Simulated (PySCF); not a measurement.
Molecule: SMILES [Al][C]#C, C2HAl.

Structure with atom numbers: `[CH:1]#[C:2][Al:3]`. Each H is labelled by its parent atom.

Spin–spin couplings on one PBE0-D3(BJ)/def2-SVP geometry, PySCF 2.14, gas phase, non-relativistic, equivalent pairs averaged; isotopes ¹³C, ¹H, ²⁷Al; basis pcJ-1.

**Question.** How do the couplings (Hz) change with the functional? Times are CPU seconds on shared hosts with different chips, so compare them loosely.

**Answer.** 
```tsv
functional	functions	¹J(C1,H(C1))	¹J(C1,C2)	¹J(C2,Al3)	²J(C2,H(C1))	core-s
LDA	95	198.5	101.0	-67.5	30.4	3
PBE	95	228.6	109.3	-84.2	32.1	4.7
KT2	95	247.0	91.9	-75.4	30.8	4.8
B3LYP	95	249.6	123.8	-76.9	34.9	3.3
PBE0	95	236.4	120.5	-84.8	33.6	4.4
B97-2	95	227.5	118.9	-46.6	30.6	4.4
BHandHLYP	95	267.9	144.0	-79.1	34.6	4.7
CAM-B3LYP	95	246.7	126.9	-87.5	37.8	5.6
``` Left out for a near triplet instability: HF/pcJ-1.
